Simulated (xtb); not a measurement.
C$_{2}$H$_{5}$O$_{2}$, charge +1, triplet, at a GFN2-xTB geometry of the parent state (a higher spin typed on purpose: for a closed-shell molecule this is an excited state); GFN1-xTB run with xtb.

Here is a job for xtb.
```
$ xtb mol.xyz --gfn 1 --chrg 1 --uhf 2 --json

# file mol.xyz
9

C     -0.05075687     0.03312616    -0.00106988
O      0.11377432     1.30478316    -0.05777828
O     -1.23877575    -0.41055690     0.02708311
H     -1.95695509     0.25637179     0.00329567
C      1.04903561    -0.93384435     0.03298616
H      2.03083415    -0.46821058     0.00540150
H      0.96274621    -1.55815232     0.92681972
H      0.94995395    -1.63357894    -0.80169884
H      1.02375979     1.65406907    -0.07975445
```

Question: What does xtb print? Leave out banner, timings and long lists.

Answer: 
```
   ID    Z sym.   atoms
    1    6 C      1, 5
    2    8 O      2, 3
    3    1 H      4, 6-9

           -------------------------------------------------
          |                Calculation Setup                |
           -------------------------------------------------

           -------------------------------------------------
          |                 G F N 1 - x T B                 |
           -------------------------------------------------

          ...................................................
          :                      SETUP                      :
          :.................................................:
          :  # basis functions                  26          :
          :  # atomic orbitals                  26          :
          :  # shells                           18          :
          :  # electrons                        24          :
          :  # halogen bonds                     0          :
          :  max. iterations                   250          :
          :  Hamiltonian                  GFN1-xTB          :
          :  restarted?                      false          :
          :  GBSA solvation                  false          :
          :  PC potential                    false          :
          :  electronic temp.          300.0000000     K    :
          :  accuracy                    1.0000000          :
          :  -> integral cutoff          0.2500000E+02      :
          :  -> integral neglect         0.1000000E-07      :
          :  -> SCF convergence          0.1000000E-05 Eh   :
          :  -> wf. convergence          0.2000000E-04 e    :
          :  Broyden damping             0.4000000          :
          :  net charge                          1          :
          :  unpaired electrons                  2          :
          ...................................................

 iter      E             dE          RMSdq      gap      omega  full diag
   1    -15.7075592 -0.157076E+02  0.706E+00    2.35       0.0  T
   2    -15.7424048 -0.348457E-01  0.423E+00    3.13       1.0  T
   3    -15.7413682  0.103664E-02  0.102E+00    3.23       1.0  T
   4    -15.7437868 -0.241865E-02  0.139E-01    3.20       1.0  T
   5    -15.7438854 -0.985848E-04  0.385E-02    3.22       1.0  T
   6    -15.7438885 -0.308024E-05  0.572E-03    3.22       5.8  T
   7    -15.7438886 -0.656270E-07  0.104E-03    3.22      31.9  T
   8    -15.7438886 -0.186164E-07  0.329E-04    3.22     101.2  T
   9    -15.7438886 -0.756284E-10  0.154E-04    3.22     217.0  T
  10    -15.7438886 -0.170354E-09  0.309E-05    3.22    1077.4  T

   *** convergence criteria satisfied after 10 iterations ***

 transition dipole moment (au) for excitation:          12          13
     X       Y       Z
  -0.0019  -0.0111  -0.2542  total (au/Debye):    0.254   0.647
 dE (eV)             :    7.190
 oscillator strength :  0.16135E-01

         :::::::::::::::::::::::::::::::::::::::::::::::::::::
         ::                     SUMMARY                     ::
         :::::::::::::::::::::::::::::::::::::::::::::::::::::
         :: total energy             -15.598568997354 Eh    ::
         :: gradient norm              0.145560655940 Eh/a0 ::
         :: HOMO-LUMO gap              3.220425173356 eV    ::
         ::.................................................::
         :: SCC energy               -15.743888590152 Eh    ::
         :: -> electrostatic           0.172495931278 Eh    ::
         :: repulsion energy           0.147301031339 Eh    ::
         :: dispersion energy         -0.001981438542 Eh    ::
         :: halogen bond corr.         0.000000000000 Eh    ::
         :: add. restraining           0.000000000000 Eh    ::
         :: total charge               1.000000000003 e     ::
         :::::::::::::::::::::::::::::::::::::::::::::::::::::

           -------------------------------------------------
          |                Property Printout                |
[...]
         1        2.0000           -1.0777626             -29.3274
         2        2.0000           -1.0582226             -28.7957
         3        2.0000           -0.9493618             -25.8334
         4        2.0000           -0.9308996             -25.3311
         5        2.0000           -0.8939262             -24.3250
         6        2.0000           -0.8755712             -23.8255
         7        2.0000           -0.8626748             -23.4746
         8        2.0000           -0.8055430             -21.9199
         9        2.0000           -0.7919027             -21.5488
        10        2.0000           -0.7801941             -21.2302
        11        1.9926           -0.7740813             -21.0638
        12        1.0074           -0.7647643             -20.8103
        13        1.0000           -0.5005291             -13.6201 (HOMO)
        14                         -0.3821807             -10.3997 (LUMO)
        15                         -0.3552773              -9.6676
        16                         -0.3301628              -8.9842
        17                         -0.3024857              -8.2311
        18                         -0.2984132              -8.1202
        19                         -0.0988144              -2.6889
        20                         -0.0260292              -0.7083
        21                         -0.0078604              -0.2139
        22                          0.0409212               1.1135
        23                          0.0969712               2.6387
        24                          0.1818554               4.9485
       ...                                ...                  ...
        26                          0.3056884               8.3182
      -------------------------------------------------------------
                  HL-Gap            0.1183484 Eh            3.2204 eV
             Fermi-level           -0.6053884 Eh          -16.4735 eV

  Mulliken/CM5 charges         n(s)   n(p)   n(d)
     1C     0.45395  0.49277   0.856  2.690  0.000
     2O    -0.38773 -0.59106   1.678  4.710  0.000
     3O    -0.43205 -0.63142   1.658  4.774  0.000
     4H     0.46960  0.64062   0.530  0.000  0.000
     5C     0.03702 -0.10321   1.080  2.883  0.000
     6H     0.11135  0.16639   0.889  0.000  0.000
     7H     0.15493  0.20954   0.845  0.000  0.000
     8H     0.15493  0.20954   0.845  0.000  0.000
     9H     0.43799  0.60684   0.562  0.000  0.000

Wiberg/Mayer (AO) data.
largest (>0.10) Wiberg bond orders for each atom

 ---------------------------------------------------------------------------
     #   Z sym  total        # sym  WBO       # sym  WBO       # sym  WBO
 ---------------------------------------------------------------------------
     1   6 C    3.216 --     3 O    1.232     2 O    1.179     5 C    0.716
     2   8 O    2.204 --     1 C    1.179     9 H    0.785     5 C    0.117
     3   8 O    2.140 --     1 C    1.232     4 H    0.730
     4   1 H    0.784 --     3 O    0.730
     5   6 C    3.695 --     6 H    0.976     7 H    0.903     8 H    0.903
                             1 C    0.716     2 O    0.117
     6   1 H    0.986 --     5 C    0.976
     7   1 H    0.975 --     5 C    0.903
     8   1 H    0.975 --     5 C    0.903
     9   1 H    0.812 --     2 O    0.785
 ---------------------------------------------------------------------------

Topologies differ in total number of bonds
Writing topology from bond orders to xtbtopo.mol

 dipole moment from electron density (au)
     X       Y       Z
   1.2725   0.0758  -0.0127  total (Debye):    3.240

           -------------------------------------------------
          | TOTAL ENERGY              -15.598568997354 Eh   |
          | GRADIENT NORM               0.145560655940 Eh/α |
          | HOMO-LUMO GAP               3.220425173356 eV   |
           -------------------------------------------------

normal termination of xtb
```
